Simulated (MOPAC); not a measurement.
MOPAC input (PM7):

```
PM7 FORCE THERMO(298,298) PRECISE LET GEO-OK AUX(PRECISION=9) THREADS=1
HF

F    -0.00000000 1   -0.00000000 1   -0.07801601 1
H    -0.00000000 1   -0.00000000 1    0.81764534 1
```

From the last part of the output:

```
     H    2   9.004806   9.004780

          HEAT OF FORMATION =     -61.935677 KCALS/MOLE

          ZERO POINT ENERGY       5.713 KCAL/MOL

           NORMAL COORDINATE ANALYSIS (Total motion = 1 Angstrom)

   Root No.       1

                 1 Sig

                3996.0

           1   -0.0504
           2    0.0000
           3    0.0000
           4    0.9496
           5   -0.0000
           6   -0.0000

           MASS-WEIGHTED COORDINATE ANALYSIS (NORMAL COORDINATES)

   Root No.       1

                 1 Sig

                3996.0

           1   -0.2245
           2    0.0000
           3    0.0000
           4    0.9745
           5   -0.0000
           6   -0.0000

          DESCRIPTION OF VIBRATIONS

 VIBRATION          1    1Sig        ATOM PAIR     ENERGY CONTRIBUTION    RADIAL
 FREQUENCY          3996.03         F 1 -- H 2        +100.0% (100.0%)    100.0%
 TRANSITION DIPOLE   0.7946
 TRAVEL (Ang.)       0.1328
 REDUCED MASS        0.9571
 EFFECTIVE MASS      1.3758
 FORCE CONSTANT      9.0048

      SYMMETRY NUMBER FOR POINT-GROUP C*v =  1

          SYSTEM IS A GROUND STATE

 HF

          MOLECULE IS LINEAR

          THERE ARE  1 GENUINE VIBRATIONS IN THIS SYSTEM
          THIS THERMODYNAMICS CALCULATION IS LIMITED TO
          MOLECULES WHICH HAVE NO INTERNAL ROTATIONS

                    CALCULATED THERMODYNAMIC PROPERTIES
                                          *
   TEMP. (K)   PARTITION FUNCTION   H.O.F.    ENTHALPY  HEAT CAPACITY ENTROPY
                                   KCAL/MOL   CAL/MOLE    CAL/K/MOL  CAL/K/MOL

 298.00  VIB.     0.1000D+01                     0.0000     0.0000     0.0000
         ROT.     0.9434D+01                   592.1869     1.9872     6.4471
         INT.     0.9434D+01                   592.1869     1.9872     6.4471
         TRA.     0.8651D+26                  1480.4672     4.9680    34.9193
         TOT.                      -61.936    2072.6541     6.9552    41.3663

   *: NOTE: HEATS OF FORMATION ARE RELATIVE TO THE
            ELEMENTS IN THEIR STANDARD STATE AT 298K
              (=  Standard Enthalpy of Formation).

            Hvib:  Zero-point energy is not included.
                   frequencies of less than zero cm-1 are not included.
            Hrot = (3/2)RT
            Htra = (3/2)RT + pV = (5/2)RT

            Heat capacity is Cp, not Cv

          For more information, see: HTTP://OpenMOPAC.net/Manual/thermochemistry.html

           FORCE CONSTANT IN CARTESIAN COORDINATES (Millidynes/A)

    ATOM   CHEMICAL       X               Y               Z
   NUMBER   SYMBOL  FORCE CONSTANT  FORCE CONSTANT  FORCE CONSTANT

      1       F        9.004806       -0.000133       -0.000133
      2       H        9.004806       -0.000133       -0.000133

 **********************
 *                    *
 * JOB ENDED NORMALLY *
 *                    *
 **********************

 == MOPAC DONE ==
```
